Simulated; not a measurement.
The input, for the program:

```yaml
crystal:
  periodic: [false, false, false]
  atoms:
    - {symbol: Al, position_ang: [0.000000, 0.000000, 0.052176]}
    - {symbol: C, position_ang: [0.000000, 0.000000, -1.871353]}
    - {symbol: H, position_ang: [0.000000, 0.000000, 1.819176]}
basis:
  gaussian: {orbitals: aug-cc-pVDZ}
magnetization: {spin_polarized: false}
hamiltonian: {xc: hf}
output: {forces: true, orbitals: {seedname: orbitals}}
```

```sh
$ dft run in.yaml --threads 1 --pin off --events-out ev --progress --plain --max-ram 2393MiB
```

Log:

```
596 factors; integrals over basis functions are off by at most 6.9e-4 eV
mean field evaluation 1: about -7621.2207 eV, gradient 1.5e1 eV
mean field evaluation 2: about -7621.2207 eV, gradient 1.5e1 eV
mean field evaluation 4: about -7622.1668 eV, gradient 2.3e0 eV
mean field evaluation 8: about -7622.2222 eV, gradient 1.4e-1 eV
mean field evaluation 16: about -7622.1925 eV, gradient 9.5e-1 eV
mean field -7622.22278883 eV, -280.1115209613 hartree, gradient 7.9e-6 eV, S^2 0.000000; 0 other end points of the search recorded, 0 dependent functions left out
the calculation of the forces begins
reference -7622.22278883 eV, -280.1115209613 hartree; 10, 10 occupied and 49, 49 virtual orbitals, 596 factors
Total energy: -7622.22278883 eV, -280.1115209613 hartree
Atom 0 at     0.000000     0.000000     0.052176 Å, force     0.000000    -0.000000     1.745671 eV/Å
Atom 1 at     0.000000     0.000000    -1.871353 Å, force    -0.000000    -0.000000     0.190018 eV/Å
Atom 2 at     0.000000     0.000000     1.819176 Å, force     0.000000     0.000000    -1.935689 eV/Å
Dipole moment:     0.000000    -0.000000     0.836916 e Å
```

Forces (eV/Å):
```
Al   0.000  0.000  1.746
C    0.000  0.000  0.190
H    0.000  0.000 -1.936
```

Ran on 1 thread of Arm Neoverse V2, shared host: 0.57 s wall, 0.09 GiB peak host memory.
